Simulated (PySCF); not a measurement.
Match the calculated data to a structure.

All candidates are C5H11N.

| technique | computed result |
| --- | --- |
| Triplet | lowest triplet excitation (Tamm–Dancoff): 4.48 eV [TDA PBE0/def2-SVPD] |
| Dipole | 1.00 D [PBE0/def2-SVPD] |
| 13C NMR | chemical shifts (computed TMS as zero) by class: 156.2 (1 C), 121.6 (1 C), 65.5 (1 C), 38.3 (1 C), 26.1 (1 C) ppm [GIAO PBE0/pcSseg-1] |
| Polarisability | 71.8 au [PBE0/def2-SVPD] |
| UV, first state | lowest singlet excitation: 5.62 eV (220 nm, f = 0.004) [TDDFT PBE0/def2-SVPD] |
| Rotational structure | rotational constants A, B, C: 4.171, 2.998, 1.926 GHz [GFN2-xTB] |
| 1H NMR | chemical shifts (computed TMS as zero) by class: 6.03 (1 H), 5.53 (1 H), 5.33 (1 H), 3.04 (1 H), 2.56 (3 H), 1.19 (3 H), 0.17 (1 H) ppm [GIAO PBE0/pcSseg-1] |

Gas-phase values; electronic properties from PySCF, density fitting. Levels stand in brackets. The structure is a single GFN2-xTB conformer in the gas phase; no vibrational or solvent corrections. NMR values are class means; diastereotopic atoms form classes of their own.

Problem. Which candidate is it?
A. `C=C[C@@H](C)NC`
B. `C/C=C/CNC`
C. `C=CN(C)CC`
D. `NCCC1CC1`

Solution. A. It is `C=C[C@@H](C)NC`. Numbering: `[CH2:1]=[CH:2][C@@H:3]([CH3:4])[NH:5][CH3:6]`. Its formula, C5H11N, gives 1 degree of unsaturation: 0 rings and 1 π bond in the structure found. 5 carbons fall into 5 classes; from least to most shielded: alkene CH carbon [C2] (156.2 ppm), terminal =CH2 carbon [C1] (121.6 ppm), sp3 carbon bound to nitrogen [C3] (65.5 ppm), N-methyl carbon [C6] (38.3 ppm), methyl carbon [C4] (26.1 ppm). Hydrogen classes from least to most shielded: 1 H on an alkene CH carbon, C2 (6.03 ppm), 1 H on a terminal =CH2 carbon, C1 (5.53 ppm), 1 H on a terminal =CH2 carbon, C1 (5.33 ppm), 1 H on an sp3 carbon bound to nitrogen, C3 (3.04 ppm), 3 H on an N-methyl carbon, C6 (2.56 ppm), 3 H on a methyl carbon, C4 (1.19 ppm), 1 H on a secondary amine nitrogen, N5 (0.17 ppm). The optimised geometry has point group C1 and is an asymmetric top.

The others, at the same levels:
- `C=CN(C)CC` fails: its computed 13C shifts are 147.4 (1 C), 84.2 (1 C), 55.5 (1 C), 35.6 (1 C), 14.1 (1 C) ppm, 1H shifts are 6.21 (1 H), 3.88 (1 H), 3.64 (1 H), 3.13 (2 H), 2.63 (3 H), 0.94 (3 H) ppm and rotational constant A is 5.709 GHz (against 4.171 GHz).
- `C/C=C/CNC` fails: its computed 13C shifts are 136.6 (1 C), 134.9 (1 C), 58.5 (1 C), 37.3 (1 C), 22.2 (1 C) ppm, 1H shifts are 6.43 (1 H), 5.78 (1 H), 3.23 (2 H), 2.66 (3 H), 1.83 (3 H), -0.25 (1 H) ppm and rotational constant A is 9.392 GHz (against 4.171 GHz).
- `NCCC1CC1` fails: it has 4 carbon classes against 5; its computed 13C shifts are 48.9 (1 C), 42.5 (1 C), 11.9 (1 C), 6.1 (2 C) ppm, 1H shifts are 3.06 (2 H), 1.29 (2 H), 0.53 (1 H), 0.44 (2 H), 0.42 (2 H), -0.04 (2 H) ppm and lowest singlet excitation is 6.26 eV (198 nm, f = 0.011) (against 5.62 eV).

Each candidate is one conformer, not necessarily the lowest. The conformers computed, where there is a choice (atom-mapped SMILES and torsion angles):
- `[CH2:1]=[CH:2][C@@H:3]([CH3:4])[NH:5][CH3:6]`: C1–C2–C3–C4 108°, C2–C3–N5–C6 70°
- `[CH2:1]=[CH:2][N:3]([CH3:4])[CH2:5][CH3:6]`: C1–C2–N3–C4 -8°, C2–N3–C5–C6 78°
- `[CH3:1]/[CH:2]=[CH:3]/[CH2:4][NH:5][CH3:6]`: C2–C3–C4–N5 112°, C3–C4–N5–C6 68°
- `[NH2:1][CH2:2][CH2:3][CH:4]1[CH2:5][CH2:6]1`: N1–C2–C3–C4 178°, C2–C3–C4–C5 85°, H–N1–C2–C3 -179°, H–N1–C2–C3 62°

Wall times with 17 atoms in the input: PBE0/pcSseg-1 NMR shielding (4 runs), 14 to 33 s each; TDDFT PBE0/def2-SVPD (2 runs), 24 to 25 s each. They ran on one thread of Arm Neoverse V2 (where recorded). The times give a sense of scale, and aren't a controlled comparison. Some hosts were shared, so the times are rough.
